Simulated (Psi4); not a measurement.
**triplet AlH3 at 5 levels**

Wanted: a comparison of 5 runs (UHF/3-21G, UB3LYP/6-31G*, UDSD-PBEP86/def2-TZVPPD, UHSE06/def2-TZVPPD, UMP3/def2-TZVPPD) of triplet AlH3. 

Program for the calculation: Psi4 1.11.

## 1. The system as given

The species is AlH3 (4 atoms), meant as a triplet with charge 0. SMILES of the parent species: `[AlH3]`. Geometry: relaxed at PBE0-D4/def2-TZVP. That shape belongs to the parent species and isn't relaxed for this state.

Bond lengths: Al1–H2 1.586 Å, Al1–H3 1.586 Å, Al1–H4 1.586 Å. Angles: H2–Al1–H3 120.0°, H2–Al1–H4 120.0°, H3–Al1–H4 120.0°.

## 2. The energy at UHF/3-21G (run 1)

Input file job.json:

```json
{
  "schema_name": "qcschema_input",
  "schema_version": 1,
  "molecule": {
    "schema_name": "qcschema_molecule",
    "schema_version": 2,
    "symbols": ["Al", "H", "H", "H"],
    "geometry": [0.02588925, -0.02796795, -0.0096376, 1.19657458, 1.26781726, 2.42565245, -2.53374479, -1.57225214, 0.19861022, 1.41616076, 0.21864131, -2.65298651],
    "molecular_charge": 0,
    "molecular_multiplicity": 3,
    "fix_symmetry": "c1"
  },
  "driver": "energy",
  "model": {
    "method": "hf",
    "basis": "3-21G"
  },
  "keywords": {
    "reference": "uhf",
    "puream": true,
    "e_convergence": 1e-09,
    "d_convergence": 1e-08,
    "scf_type": "pk",
    "maxiter": 100,
    "scf_properties": ["MAYER_INDICES", "WIBERG_LOWDIN_INDICES", "LOWDIN_CHARGES"]
  }
}
```

Command:

```
$ psi4 --qcschema job.json -n 1 --memory 2200MB
```

stdout:

```text
[...]
  Running in c1 symmetry.
[...]
  Nuclear repulsion =   13.592190812029287
[...]
  Multiplicity = 3
[...]
  Nalpha       = 9
  Nbeta        = 7
[...]
    Number of basis functions: 19
[...]
   @UHF iter   1:  -242.07464272817990   -4.55898e-01   5.56730e-03 DIIS/ADIIS
[...]
   @UHF iter  18:  -242.09804442555935   -3.97904e-13   3.61670e-09 DIIS
[...]
   @S^2 Observed:                2.004845993E+00
[...]
    Orbital Energies [Eh]
    ---------------------
    Alpha Occupied:
       1A    -58.059853     2A     -4.877161     3A     -3.184222
       4A     -3.184061     5A     -3.177435     6A     -0.737209
       7A     -0.530052     8A     -0.438654     9A     -0.220271
    Alpha Virtual:
      10A      0.104832    11A      0.157024    12A      0.174515
      13A      0.257616    14A      0.339488    15A      0.359539
      16A      0.373966    17A      1.127831    18A      1.336972
      19A      1.361782
    Beta Occupied:
[...]
  @UHF Final Energy:  -242.09804442555935
   => Energetics <=
    Nuclear Repulsion Energy =             13.5921908120292869
    One-Electron Energy =                -363.5951207614378973
    Two-Electron Energy =                 107.9048855238492592
    Total Energy =                       -242.0980444255593511
  UHF NO Occupations:
  HONO-2 :    7  A 1.9975895
  HONO-1 :    8  A 1.0000000
[...]
 Multipole Moments:
 ------------------------------------------------------------------------------------
     Multipole            Electronic (a.u.)      Nuclear  (a.u.)        Total (a.u.)
 ------------------------------------------------------------------------------------
 L = 1.  Multiply by 2.5417464519 to convert [e a0] to [Debye]
 Dipole X            :          0.5408836            0.0006119            0.5414955
 Dipole Y            :          0.0960056           -0.0008742            0.0951314
 Dipole Z            :         -1.0285659            0.0000874           -1.0284785
 Magnitude           :                                                    1.1662055
[...]
```

The result, in JSON:

```text
{
 "driver": "energy",
 "model": {
  "method": "hf",
  "basis": "3-21G"
 },
 "success": true,
 "return_result": -242.09804442555935,
 "properties": {
  "calcinfo_nbasis": 19,
  "calcinfo_nmo": 19,
  "calcinfo_nalpha": 9,
  "calcinfo_nbeta": 7,
  "calcinfo_natom": 4,
  "nuclear_repulsion_energy": 13.592190812029287,
  "return_energy": -242.09804442555935,
  "scf_one_electron_energy": -363.5951207614379,
  "scf_two_electron_energy": 107.90488552384926,
  "scf_dipole_moment": [0.5414954785054968, 0.09513144789195314, -1.0284784993382239],
  "scf_total_energy": -242.09804442555935,
  "scf_iterations": 18
 }
}
```

It took 2.8 s on 1 thread of Intel Xeon Platinum 8259CL at 2.50GHz (Skylake/Cascade Lake), shared host; peak memory 0.18 GiB.

## 3. A single-point energy at UB3LYP/6-31G(d) (spherical functions) (run 2)

Input file alh3.json:

```json
{
 "schema_name": "qcschema_input",
 "schema_version": 1,
 "molecule": {
  "schema_name": "qcschema_molecule",
  "schema_version": 2,
  "symbols": ["Al", "H", "H", "H"],
  "geometry": [0.02588925, -0.02796795, -0.0096376, 1.19657458, 1.26781726, 2.42565245, -2.53374479, -1.57225214, 0.19861022, 1.41616076, 0.21864131, -2.65298651],
  "molecular_charge": 0,
  "molecular_multiplicity": 3,
  "fix_symmetry": "c1"
 },
 "driver": "energy",
 "model": {
  "method": "b3lyp",
  "basis": "6-31G*"
 },
 "keywords": {
  "reference": "uks",
  "puream": true,
  "e_convergence": 1e-09,
  "d_convergence": 1e-08,
  "scf_type": "pk",
  "dft_radial_points": 99,
  "dft_spherical_points": 590,
  "maxiter": 100,
  "scf_properties": ["QUADRUPOLE", "DIPOLE", "MULLIKEN_CHARGES"]
 }
}
```

Command:

```
$ psi4 --qcschema alh3.json -n 1 --memory 2200MB
```

stdout:

```text
[...]
  Running in c1 symmetry.
[...]
  Nuclear repulsion =   13.592190812029287
[...]
  Multiplicity = 3
[...]
  Nalpha       = 9
  Nbeta        = 7
[...]
    Number of basis functions: 24
[...]
   @UKS iter   1:  -243.99530076072045   -2.44213e-01   5.76818e-03 ADIIS/DIIS
[...]
   @UKS iter  16:  -244.01902876872339   -2.84217e-13   2.66252e-09 DIIS
[...]
   @S^2 Observed:                2.004678048E+00
[...]
    Orbital Energies [Eh]
    ---------------------
    Alpha Occupied:
       1A    -56.046419     2A     -4.148984     3A     -2.704645
       4A     -2.702487     5A     -2.698155     6A     -0.498018
       7A     -0.393542     8A     -0.344498     9A     -0.142719
    Alpha Virtual:
      10A      0.003070    11A      0.044352    12A      0.046744
      13A      0.091584    14A      0.168869    15A      0.173395
      16A      0.181316    17A      0.422301    18A      0.436722
      19A      0.531126    20A      0.555648    21A      0.556857
      22A      0.868259    23A      0.980302    24A      1.021260
[...]
  @UKS Final Energy:  -244.01902876872339
   => Energetics <=
    Nuclear Repulsion Energy =             13.5921908120292869
    One-Electron Energy =                -365.2115439698530963
    Two-Electron Energy =                 123.4543028624505325
    DFT Exchange-Correlation Energy =     -15.8539784733500984
    Empirical Dispersion Energy =           0.0000000000000000
    VV10 Nonlocal Energy =                  0.0000000000000000
    Total Energy =                       -244.0190287687233877
[...]
 Multipole Moments:
 ------------------------------------------------------------------------------------
     Multipole            Electronic (a.u.)      Nuclear  (a.u.)        Total (a.u.)
 ------------------------------------------------------------------------------------
 L = 1.  Multiply by 2.5417464519 to convert [e a0] to [Debye]
 Dipole X            :          0.2383012            0.0006119            0.2389131
 Dipole Y            :          0.0425986           -0.0008742            0.0417245
 Dipole Z            :         -0.4534359            0.0000874           -0.4533484
 Magnitude           :                                                    0.5141451
 L = 2.  Multiply by 1.3450342976 to convert [e a0^2] to [Debye ang]
 Quadrupole XX       :        -22.6282888            9.8550853          -12.7732035
 Quadrupole XY       :         -4.8709250            5.8126131            0.9416881
[...]
  Mulliken Charges: (a.u.)
   Center  Symbol    Alpha    Beta     Spin     Total
       1    AL     7.16719  5.93174  1.23545 -0.09893
       2     H     0.57114  0.43824  0.13290 -0.00938
       3     H     0.57113  0.43825  0.13288 -0.00938
       4     H     0.69054  0.19176  0.49878  0.11770
   Total alpha =  9.00000, Total beta =  7.00000, Total charge = -0.00000
[...]
```

The result, in JSON:

```text
{
 "driver": "energy",
 "model": {
  "method": "b3lyp",
  "basis": "6-31G*"
 },
 "success": true,
 "return_result": -244.0190287687234,
 "properties": {
  "calcinfo_nbasis": 24,
  "calcinfo_nmo": 24,
  "calcinfo_nalpha": 9,
  "calcinfo_nbeta": 7,
  "calcinfo_natom": 4,
  "nuclear_repulsion_energy": 13.592190812029287,
  "return_energy": -244.0190287687234,
  "scf_one_electron_energy": -365.2115439698531,
  "scf_two_electron_energy": 123.45430286245053,
  "scf_xc_energy": -15.853978473350098,
  "scf_dipole_moment": [0.2389131242779144, 0.04172449024742472, -0.45334844162387444],
  "scf_total_energy": -244.0190287687234,
  "scf_iterations": 16
 }
}
```

It took 15 s on 1 thread of Intel Xeon Platinum 8259CL at 2.50GHz (Skylake/Cascade Lake), shared host; peak memory 0.37 GiB.

Runs 3 to 4 aren't shown in full; the table further down has their settings and results.

## 4. The energy at UMP3/def2-TZVPPD (run 5)

Input file run.py:

```python
import psi4

psi4.set_memory(2200000000)
psi4.set_num_threads(1)
psi4.core.set_output_file('alh3.out', False)

geom = psi4.geometry("""
0 3
Al     0.013700    -0.014800    -0.005100
H      0.633200     0.670900     1.283600
H     -1.340800    -0.832000     0.105100
H      0.749400     0.115700    -1.403900
symmetry c1
no_reorient
no_com
""")

options = {'reference': 'uhf', 'puream': True, 'e_convergence': 1e-09, 'd_convergence': 1e-08, 'scf_type': 'pk', 'num_frozen_docc': 5, 'maxiter': 100, 'mp_type': 'conv'}
psi4.set_options(options)

e, wfn = psi4.energy("mp3/def2-TZVPPD", return_wfn=True)
print(f'mp3/def2-TZVPPD energy: {e:.10f} Eh')
for k, v in sorted(psi4.core.scalar_variables().items()):
    print(f'{k:45s} {v:18.10f}')
```

Command:

```
$ python run.py
```

alh3.out:

```text
[...]
  Running in c1 symmetry.
[...]
  Nuclear repulsion =   13.592190814956911
[...]
  Multiplicity = 3
[...]
  Nalpha       = 9
  Nbeta        = 7
[...]
    Number of basis functions: 99
[...]
   @UHF iter   1:  -243.42093426621284   -4.08326e-01   1.66867e-03 ADIIS/DIIS
[...]
   @UHF iter  16:  -243.45700073448134   -6.57963e-11   7.01293e-09 DIIS
[...]
   @S^2 Observed:                2.006032141E+00
[...]
    Orbital Energies [Eh]
    ---------------------
    Alpha Occupied:
       1A    -58.486790     2A     -4.905117     3A     -3.224927
       4A     -3.222966     5A     -3.215432     6A     -0.748527
       7A     -0.524920     8A     -0.436718     9A     -0.223907
    Alpha Virtual:
      10A      0.040726    11A      0.068421    12A      0.081272
      13A      0.102110    14A      0.104130    15A      0.111647
      16A      0.119778    17A      0.151697    18A      0.176037
      19A      0.214320    20A      0.221498    21A      0.238480
      22A      0.240082    23A      0.280717    24A      0.295574
      25A      0.296731    26A      0.332064    27A      0.346899
[...]
  @UHF Final Energy:  -243.45700073448134
   => Energetics <=
    Nuclear Repulsion Energy =             13.5921908149569113
    One-Electron Energy =                -365.1527848512708943
    Two-Electron Energy =                 108.1035933018326602
    Total Energy =                       -243.4570007344813405
  UHF NO Occupations:
  HONO-2 :    7  A 1.9971675
  HONO-1 :    8  A 1.0000000
[...]
 Multipole Moments:
 ------------------------------------------------------------------------------------
     Multipole            Electronic (a.u.)      Nuclear  (a.u.)        Total (a.u.)
 ------------------------------------------------------------------------------------
 L = 1.  Multiply by 2.5417464519 to convert [e a0] to [Debye]
 Dipole X            :          0.0212552            0.4155508            0.4368060
 Dipole Y            :          0.5253493           -0.4493769            0.0759724
 Dipole Z            :         -0.6745856           -0.1540127           -0.8285983
 Magnitude           :                                                    0.9397587
[...]
	SCS-MP2 Total Energy (a.u.)        :  -243.54644534607502
	SOS-MP2 Total Energy (a.u.)        :  -243.54993371295751
[...]
	SOS-PI-MP2 Total Energy (a.u.)     :  -243.55708240360954
[...]
	MP2 Total Energy (a.u.)            :  -243.53946861231003
[...]
	SCS-MP3 Total Energy (a.u.)        :  -243.55068659871202
[...]
	MP3 Total Energy (a.u.)            :  -243.55643362285801
[...]
```

It took 32 s on 1 thread of Intel Xeon Platinum 8259CL at 2.50GHz (Skylake/Cascade Lake), shared host; peak memory 1.3 GiB.

## 5. All runs side by side

```
run                                                      level         integration grid  frozen core orbitals  energy (Eh)  dipole moment (D)  HOMO energy (eV)  LUMO energy (eV)  wall time
  1                                                  UHF/3-21G                        –                     0  -242.098044               2.96             -5.99             -3.44      2.8 s
  2                        UB3LYP/6-31G* (spherical functions)  99 radial × 590 angular                     0  -244.019029               1.31             -3.88                 –       15 s
  3  UDSD-PBEP86/def2-TZVPPD (density fitting for correlation)  99 radial × 590 angular                     5  -243.730235                  –             -5.43             -4.83       23 s
  4                                         UHSE06/def2-TZVPPD  99 radial × 590 angular                     0  -243.917088               1.28             -3.86                 –       62 s
  5                                           UMP3/def2-TZVPPD                        –                     5  -243.556434                  –             -6.09             -2.99       32 s
```

## 6. Outcome

| quantity | value |
| --- | --- |
| run 5: total energy | -243.55643 Eh |
| run 5: HOMO energy (Hartree–Fock orbitals) (highest over α and β) | -6.09 eV |
| run 5: LUMO energy (Hartree–Fock orbitals) (lowest over α and β) | -2.99 eV |
| run 5: correlation energy (5 core orbitals frozen) | -99.4 mEh |
| run 5: ⟨S²⟩ of the reference determinant | 2.006 |

Over runs 1, 2, 4 the dipole moment (its size) runs from 1.28 D (UHSE06/def2-TZVPPD) to 2.96 D (UHF/3-21G). The two ends differ in method and basis. Totals of different functionals can't be ranked against each other. All runs together took 2.2 min, the longest 62 s.
